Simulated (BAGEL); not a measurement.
# UHF/STO-3G (density fitting with qzvpp-jkfit) run of C4H7 (SMILES [CH2]/C=C\C)

Aim: the vertical ionisation energy of C4H7 at UHF/STO-3G (density fitting with qzvpp-jkfit), from 2 runs. 

The results are computed with BAGEL 1.2.2.

## Step 1: Starting point

C4H7 has 11 atoms, charge 0, and is taken as a doublet. As SMILES, `[CH2]/C=C\C`. Geometry: relaxed at GFN2-xTB.

Bond lengths: C1–C2 1.369 Å, C2–C3 1.382 Å, C3–C4 1.487 Å, C1–H5 1.075 Å, C1–H6 1.074 Å, C2–H7 1.083 Å, C3–H8 1.079 Å, C4–H9 1.090 Å, C4–H10 1.087 Å, C4–H11 1.093 Å. Some angles: C1–C2–C3 125.9°, C2–C3–C4 124.2°, C1–C2–H7 117.4°, C3–C2–H7 116.7°, C2–C1–H5 121.9°, C2–C1–H6 121.1°, C2–C3–H8 118.6°, C4–C3–H8 117.3°, C3–C4–H9 111.0°, C3–C4–H10 111.0°.

## Step 2: The energy at UHF/STO-3G (density fitting with qzvpp-jkfit)

input.json

```json
{ "bagel" : [

{
  "title" : "molecule",
  "basis" : "sto-3g",
  "df_basis" : "qzvpp-jkfit",
  "angstrom" : "true",
  "geometry" : [
    { "atom" : "C", "xyz" : [   -0.403440,    1.595800,   -0.338920 ] },
    { "atom" : "C", "xyz" : [   -0.459790,    0.729200,    0.718940 ] },
    { "atom" : "C", "xyz" : [   -0.039500,   -0.586960,    0.711830 ] },
    { "atom" : "C", "xyz" : [    0.545850,   -1.270040,   -0.471870 ] },
    { "atom" : "H", "xyz" : [   -0.009580,    1.300750,   -1.294210 ] },
    { "atom" : "H", "xyz" : [   -0.751130,    2.608260,   -0.246530 ] },
    { "atom" : "H", "xyz" : [   -0.867740,    1.104130,    1.649980 ] },
    { "atom" : "H", "xyz" : [   -0.123830,   -1.160450,    1.622100 ] },
    { "atom" : "H", "xyz" : [   -0.076890,   -1.123100,   -1.354840 ] },
    { "atom" : "H", "xyz" : [    0.653630,   -2.336400,   -0.292380 ] },
    { "atom" : "H", "xyz" : [    1.532420,   -0.861190,   -0.704090 ] }
  ]
},
{
  "title" : "uhf",
  "nopen" : 1
},
{
  "title" : "print",
  "file" : "orbitals.molden",
  "orbitals" : "true"
}

]}
```

Started as:

```sh
BAGEL_NUM_THREADS=1 BAGEL input.json > input.out
```

What it wrote:

```text
* using 1 threads per process

  ===============================================================
  ===============================================================

  *** Geometry ***

  { "atom" : "C", "xyz" : [     -0.762391,      3.015625,     -0.640466 ] },
  { "atom" : "C", "xyz" : [     -0.868877,      1.377988,      1.358600 ] },
  { "atom" : "C", "xyz" : [     -0.074644,     -1.109194,      1.345164 ] },
  { "atom" : "C", "xyz" : [      1.031507,     -2.400028,     -0.891705 ] },
  { "atom" : "H", "xyz" : [     -0.018104,      2.458061,     -2.445702 ] },
  { "atom" : "H", "xyz" : [     -1.419430,      4.928897,     -0.465874 ] },
  { "atom" : "H", "xyz" : [     -1.639791,      2.086503,      3.118010 ] },
  { "atom" : "H", "xyz" : [     -0.234005,     -2.192933,      3.065325 ] },
  { "atom" : "H", "xyz" : [     -0.145301,     -2.122351,     -2.560277 ] },
  { "atom" : "H", "xyz" : [      1.235182,     -4.415156,     -0.552518 ] },
  { "atom" : "H", "xyz" : [      2.895854,     -1.627413,     -1.330537 ] },

  Number of auxiliary basis functions:      426

  Since a DF basis is specified, we compute 2- and 3-index integrals:
    o Being stored without compression. Storage requirement is 0.002 GB

  Number of basis functions:       27
  Number of electrons      :       31

    * METHOD: MOLECULE                             0.12

  *** Open-shell HF ***

  === Nuclear Repulsion ===
   111.8770026680

      * DIIS with orbital gradients will be used.

  === UHF iteration (sto-3g) ===
      0       -153.57069922          0.01580776           0.02
      1       -153.61146510          0.00437153           0.02
      2       -153.62334879          0.00124530           0.02
      3       -153.63007356          0.00047900           0.02
      4       -153.63285825          0.00024777           0.02
      5       -153.63511209          0.00012782           0.02
      6       -153.63551211          0.00004324           0.02
      7       -153.63552087          0.00001602           0.02
      8       -153.63552235          0.00000569           0.02
      9       -153.63552257          0.00000181           0.02
     10       -153.63552260          0.00000031           0.02
     11       -153.63552261          0.00000014           0.02
     12       -153.63552261          0.00000007           0.02
     13       -153.63552261          0.00000002           0.02
     14       -153.63552261          0.00000001           0.02
    * SCF iteration converged.

    * S^2 (UHF) is 1.0506

    * Permanent dipole moment:
           (   -0.026887,     0.048302,     0.019407) a.u.

    * METHOD: UHF                                  0.40

    * METHOD: PRINT                                0.00

  ===============================================================
```

Run time: 0.68 s. Hardware: 1 thread of Arm Neoverse V2, shared host.

## Step 3: The singlet cation at the same level

input.json: that of step 2 with these lines changed.

```diff
@@ -6,3 +6,3 @@
   "df_basis" : "qzvpp-jkfit",
-  "angstrom" : "true",
+  "angstrom" : true,
   "geometry" : [
@@ -21,11 +21,4 @@
 },
-{
-  "title" : "uhf",
-  "nopen" : 1
-},
-{
-  "title" : "print",
-  "file" : "orbitals.molden",
-  "orbitals" : "true"
-}
+{ "title" : "hf", "charge" : 1 },
+{ "title" : "print", "file" : "orbitals.molden", "orbitals" : true }
```

Started as:

```sh
BAGEL_NUM_THREADS=1 BAGEL input.json > input.out
```

What it wrote:

```text
* using 1 threads per process

  ===============================================================
  ===============================================================

  *** Geometry ***

  { "atom" : "C", "xyz" : [     -0.762391,      3.015625,     -0.640466 ] },
  { "atom" : "C", "xyz" : [     -0.868877,      1.377988,      1.358600 ] },
  { "atom" : "C", "xyz" : [     -0.074644,     -1.109194,      1.345164 ] },
  { "atom" : "C", "xyz" : [      1.031507,     -2.400028,     -0.891705 ] },
  { "atom" : "H", "xyz" : [     -0.018104,      2.458061,     -2.445702 ] },
  { "atom" : "H", "xyz" : [     -1.419430,      4.928897,     -0.465874 ] },
  { "atom" : "H", "xyz" : [     -1.639791,      2.086503,      3.118010 ] },
  { "atom" : "H", "xyz" : [     -0.234005,     -2.192933,      3.065325 ] },
  { "atom" : "H", "xyz" : [     -0.145301,     -2.122351,     -2.560277 ] },
  { "atom" : "H", "xyz" : [      1.235182,     -4.415156,     -0.552518 ] },
  { "atom" : "H", "xyz" : [      2.895854,     -1.627413,     -1.330537 ] },

  Number of auxiliary basis functions:      426

  Since a DF basis is specified, we compute 2- and 3-index integrals:
    o Being stored without compression. Storage requirement is 0.002 GB

  Number of basis functions:       27
  Number of electrons      :       31

    * METHOD: MOLECULE                             0.12

  *** RHF ***

  === Nuclear Repulsion ===
   111.8770026680

      * DIIS with orbital gradients will be used.

  === RHF iteration (sto-3g) ===
      0       -153.34703495          0.01377914           0.01
      1       -153.40452223          0.00306144           0.01
      2       -153.40726675          0.00107816           0.01
      3       -153.40763672          0.00039158           0.01
      4       -153.40768413          0.00010765           0.01
      5       -153.40768946          0.00002738           0.01
      6       -153.40768968          0.00000497           0.01
      7       -153.40768969          0.00000108           0.01
      8       -153.40768969          0.00000033           0.01
      9       -153.40768969          0.00000011           0.01
     10       -153.40768969          0.00000004           0.01
     11       -153.40768969          0.00000001           0.01
     12       -153.40768969          0.00000000           0.01
    * SCF iteration converged.

    * Permanent dipole moment:
           (    0.075242,    -0.351705,     0.018783) a.u.

    * METHOD: HF                                   0.19

    * METHOD: PRINT                                0.00

  ===============================================================
```

Wall time 0.48 s (1 thread of Arm Neoverse V2, shared host).

## Step 4: Outcome

Level: UHF/STO-3G (density fitting with qzvpp-jkfit).

| quantity | value |
| --- | --- |
| doublet C4H7: total energy | -153.63552 Eh |
| doublet C4H7: dipole moment | 0.15 D |
| doublet C4H7: ⟨S²⟩ | 1.051 |
| singlet cation: total energy | -153.40769 Eh |
| singlet cation: HOMO energy | -16.66 eV |
| singlet cation: LUMO energy | -4.18 eV |
| singlet cation: HOMO–LUMO gap | 12.48 eV |
| vertical ionisation energy (to the singlet cation) | 6.200 eV |

The vertical ionisation energy comes to 6.20 eV (143 kcal/mol). Only the singlet of the ionised species was computed; a triplet could lie lower. In a minimal basis such a difference can be off by several eV, whatever the method. ⟨S²⟩ (doublet C4H7) is 1.05 where a pure doublet has 0.75: the reference is spin-contaminated.
